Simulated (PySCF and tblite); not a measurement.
The numbers below are computed, except where a source is named.
C₃H₄O₂, numbered as in [CH2:1]=[CH:2][O:3][CH:4]=[O:5].

The ensemble was built from 90 distance-geometry starts (ETKDG and KDG, MMFF94s, GFN2-xTB) and rests on PBE0-D3(BJ)/def2-SVP geometries. Energies: PBE0-D3(BJ)/def2-TZVP, with GFN2-xTB thermal terms (modes under about 100 cm⁻¹ blended into free rotors). Symmetry numbers and mirror images are counted. Conformers within 4 kcal/mol (GFN2-xTB free energy) were kept, 5 at most. Codes: tblite and PySCF.

Rotational constants are equilibrium values for the commonest isotopes; dipoles come from the energy level named.

Torsions listed: C1–C2–O3–C4, C2–O3–C4–O5.

```tsv
conformer	shape	symmetry
1	180°, 0°	Cs
2	0°, 0°	Cs
```

Question: Give the rotational constants and dipole components, as needed to look for these species in a jet-cooled rotational spectrum.

Answer: 
```tsv
conformer	A (MHz)	B (MHz)	C (MHz)	abs μa (D)	abs μb (D)	abs μc (D)	κ	Ic−Ia−Ib (u Å²)
1	20950	3180	2761	1.20	1.10	0.01	-0.95	0.0
2	10687	4771	3298	0.87	1.52	0.00	-0.60	0.0
```

The calculation behind this (9 atoms in its input) took 22 s on one thread of Arm Neoverse V2. The host was shared, so the time is rough.
